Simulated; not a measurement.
`CCSCC` + `CCF` → `CCC(C)F` + `CCS`  (formal exchange of groups at a C–S bond)

Computed with an electronic-structure code on PBE0-D4/def2-TZVP structures; ΔE is electronic, products minus reactants. CBS: MP2 limit from def2 TZ/QZ plus the TZ coupled-cluster correction, frozen cores. DFT in def2-TZVPP. B3LYP here is the variant with VWN-RPA as its local correlation; programs differ in this. HSE06 is defined as in plane-wave codes. Each species was taken in one conformer, which may not be the lowest.

`CCSCC`:

Z-matrix (Å, degrees):
```
C
C 1 1.515
H 1 1.092 2 111.6
H 1 1.092 2 110.9 3 -120.4
H 1 1.094 2 110.4 3 119.3
S 2 1.806 1 114.8 3 64.7
H 2 1.093 1 110.6 3 -178.5
H 2 1.093 1 111.2 3 -60.4
C 6 1.806 2 102.2 1 -63.1
C 9 1.515 6 114.8 2 -63.1
H 9 1.093 6 103.6 2 176.2
H 9 1.093 6 109.5 2 62.9
H 10 1.092 9 110.9 6 -55.7
H 10 1.092 9 111.6 6 64.7
H 10 1.094 9 110.5 6 -176.0
```

`CCF`:

Cartesian coordinates in Å:
```
C 0.119 -0.161 -0.743
C -0.118 0.223 0.691
F -0.100 -0.906 1.495
H 0.104 0.732 -1.374
H -0.658 -0.843 -1.095
H 1.089 -0.647 -0.859
H -1.093 0.703 0.824
H 0.658 0.899 1.060
```

`CCC(C)F`:

Cartesian coordinates in Å:
```
C 0.730 1.082 -1.438
C -0.175 0.693 -0.283
C 0.127 -0.679 0.276
C -0.776 -1.085 1.413
F 1.444 -0.690 0.741
H 0.490 2.081 -1.808
H 1.777 1.078 -1.129
H 0.626 0.384 -2.273
H -1.223 0.701 -0.602
H -0.089 1.420 0.532
H 0.087 -1.425 -0.528
H -1.811 -1.154 1.069
H -0.727 -0.350 2.220
H -0.479 -2.057 1.809
```

`CCS`:

```xyz
9

C     0.912   -0.225   -0.212
C    -0.280    0.386    0.494
S    -1.838   -0.499    0.216
H     1.046   -1.268    0.079
H     1.826    0.324    0.035
H     0.785   -0.193   -1.296
H    -0.148    0.354    1.578
H    -0.412    1.434    0.221
H    -1.891   -0.313   -1.113
```

```csv
level,ΔE (kJ/mol),difference from CCSD(T)/CBS
LDA (SPW92),-23.3,-2.8
revPBE-D4,-13.1,7.4
BLYP-D4,-14.1,6.4
r2SCAN-D4,-20.8,-0.3
B97M-V,-22.6,-2.1
PBE0-D4,-18.0,2.5
B3LYP-D4,-16.9,3.6
r2SCANh-D4,-21.1,-0.6
r2SCAN0-D4,-21.5,-1.0
HSE06-D4,-17.9,2.6
CAM-B3LYP-D4,-22.1,-1.6
ωB97M-V,-21.9,-1.4
B2PLYP,-20.5,0.0
PBE-QIDH,-20.7,-0.2
PBE,-18.3,2.2
revPBE,-17.2,3.3
BLYP,-19.3,1.2
r2SCAN,-21.7,-1.2
PBE0,-20.6,-0.1
B3LYP,-21.3,-0.8
r2SCANh,-22.0,-1.5
r2SCAN0,-22.5,-2.0
HSE06,-20.4,0.1
BHLYP,-24.1,-3.6
CAM-B3LYP,-24.8,-4.3
RPA@PBE/def2-TZVPP,-23.6,-3.1
HF/def2-SVP,-35.4,-14.9
MP2/def2-SVP,-30.0,-9.5
CCSD/def2-SVP,-34.4,-13.9
CCSD(T)/def2-SVP,-33.2,-12.7
HF/def2-TZVPP,-26.9,-6.4
MP2/def2-TZVPP,-18.5,2.0
SCS-MP2/def2-TZVPP,-19.8,0.7
CCSD/def2-TZVPP,-24.5,-4.0
CCSD(T)/def2-TZVPP,-22.6,-2.1
HF/def2-QZVPP,-26.5,-6.0
MP2/def2-QZVPP,-17.2,3.3
SCS-MP2/def2-QZVPP,-18.6,1.9
MP2/CBS(def2),-16.4,4.1
CCSD/CBS(def2),-22.3,-1.8
CCSD(T)/CBS,-20.5,0
```

Question: What do rigid-rotor, harmonic-oscillator terms from PBE0-D4/def2-TZVP frequencies (298.15 K, 1 bar) make of the CCSD(T)/CBS value? (Best estimate.)

Answer: The calculation gave: ΔZPE = -4.8 kJ/mol, ΔH = -25.6 kJ/mol, ΔS = 0 J/(mol·K), ΔG = -25.6 kJ/mol.

Largest T1 diagnostic among the species: 0.010.

Leaving LDA and LC-ωPBE aside and taking each functional with its dispersion term where it has one, the values spread over 9.4 kJ/mol, from B97M-V to revPBE-D4. LDA lies −5.0 kJ/mol from PBE without D4. The D4 term adds +4.4 kJ/mol with B3LYP and +2.6 kJ/mol with PBE0; it sums over pairs of atoms, weighted by their polarisabilities, and B3LYP, whose exchange is more repulsive, gets the larger term.

CCSD(T)/CBS has its own doubt, a few kJ/mol and more with outer-core shells, so smaller differences from it don't rank the levels.

Wall times of runs on species here (8 to 15 atoms): LC-wPBE/def2-TZVPP single point, 1.5 s on 4 threads; PBE-D4/def2-TZVPP single point (4 runs), 1.6 to 3.1 s each on 2 to 4 threads; B3LYP-D4/def2-TZVPP single point (4 runs), 1.9 to 5.5 s each on 2 to 4 threads; r2SCAN-D4/def2-TZVPP single point (4 runs), 2.3 to 5.5 s each on 2 to 4 threads; PBE0-D4/def2-TZVP relaxation (4 runs), 9.5 to 31 s each on 2 to 4 threads; CCSD(T)/def2-TZVPP single point (4 runs), 9.5 s to 12 min each on 2 to 4 threads. They ran on Arm Neoverse V2 or Intel Xeon Platinum 8259CL (where recorded). Some hosts were shared, so the times are rough. The program was a development build.
